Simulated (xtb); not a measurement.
ClF, charge +2, singlet, at a GFN2-xTB geometry of the parent state (a state made from the parent by changing its charge); GFN0-xTB run with xtb 6.7.1.

Input for xtb:
```
$ xtb mol.xyz --gfn 0 --chrg 2 --uhf 0 --json

# file mol.xyz
2

F     -0.00000000    -0.00000000    -1.04610145
Cl     0.00000000     0.00000000     0.55381842
```

Question: Write the output that xtb gives for this input, abridged.

Answer: 
```
   ID    Z sym.   atoms
    1    9 F      1
    2   17 Cl     2

           -------------------------------------------------
          |                Calculation Setup                |
           -------------------------------------------------

           -------------------------------------------------
          |                 G F N 0 - x T B                 |
           -------------------------------------------------

          ...................................................
          :                      SETUP                      :
          :.................................................:
          :  # basis functions                  14          :
          :  # atomic orbitals                  13          :
          :  # shells                            5          :
          :  # electrons                        12          :
          :  electronic temp.          300.0000000     K    :
          :  accuracy                    1.0000000          :
          :  -> integral cutoff          0.2500000E+02      :
          :  -> integral neglect         0.1000000E-07      :
          ...................................................

         :::::::::::::::::::::::::::::::::::::::::::::::::::::
         ::                     SUMMARY                     ::
         :::::::::::::::::::::::::::::::::::::::::::::::::::::
         :: total energy              -3.320651916033 Eh    ::
         :: gradient norm              0.011259438304 Eh/a0 ::
         :: HOMO-LUMO gap              0.000000000000 eV    ::
         ::.................................................::
         :: H0 energy                 -7.102189408190 Eh    ::
         :: repulsion energy           0.002865395096 Eh    ::
         :: electrostat energy         3.778747271659 Eh    ::
         :: -> Gsolv                   0.000000000000 Eh    ::
         ::    -> Gsasa                0.000000000000 Eh    ::
         ::    -> Gshift               0.000000000000 Eh    ::
         :: dispersion energy         -0.000075174599 Eh    ::
         :: short-range corr.          0.000000000000 Eh    ::
         :: add. restraining           0.000000000000 Eh    ::
         :: total charge               2.000000000000 e     ::
         :::::::::::::::::::::::::::::::::::::::::::::::::::::

           -------------------------------------------------
          |                Property Printout                |
           -------------------------------------------------

    * Orbital Energies and Occupations

         #    Occupation            Energy/Eh            Energy/eV
      -------------------------------------------------------------
         1        2.0000           -0.9279654             -25.2512
         2        2.0000           -0.7981947             -21.7200
         3        2.0000           -0.4813141             -13.0972
         4        2.0000           -0.4696388             -12.7795
         5        2.0000           -0.4696388             -12.7795
         6        1.0000           -0.4030258             -10.9669 (HOMO)
         7        1.0000           -0.4030258             -10.9669 (LUMO)
         8                         -0.2680156              -7.2931
         9                         -0.0260292              -0.7083
        10                         -0.0260292              -0.7083
        11                         -0.0109806              -0.2988
        12                         -0.0109806              -0.2988
        13                          0.2071765               5.6376
      -------------------------------------------------------------
                  HL-Gap            0.0000000 Eh            0.0000 eV
             Fermi-level            0.0000000 Eh            0.0000 eV

     #   Z          covCN         q      C6AA      α(0)
     1   9 F        0.863     0.410     6.541     2.946
     2  17 Cl       0.863     1.590    61.486    11.986

 Mol. C6AA /au·bohr⁶  :        106.605576
 Mol. C8AA /au·bohr⁸  :       3708.144626
 Mol. α(0) /au        :         14.931837

Wiberg/Mayer (AO) data.
largest (>0.10) Wiberg bond orders for each atom

 ---------------------------------------------------------------------------
     #   Z sym  total        # sym  WBO       # sym  WBO       # sym  WBO
 ---------------------------------------------------------------------------
     1   9 F    1.483 --     2 Cl   1.483
     2  17 Cl   1.483 --     1 F    1.483
 ---------------------------------------------------------------------------

Topologies differ in total number of bonds
Writing topology from bond orders to xtbtopo.mol

 dipole moment from electron density (au)
     X       Y       Z
   0.0000   0.0000   1.0758  total (Debye):    2.734

           -------------------------------------------------
          | TOTAL ENERGY               -3.320651916033 Eh   |
          | GRADIENT NORM               0.011259438304 Eh/α |
          | HOMO-LUMO GAP               0.000000000000 eV   |
           -------------------------------------------------

normal termination of xtb
```
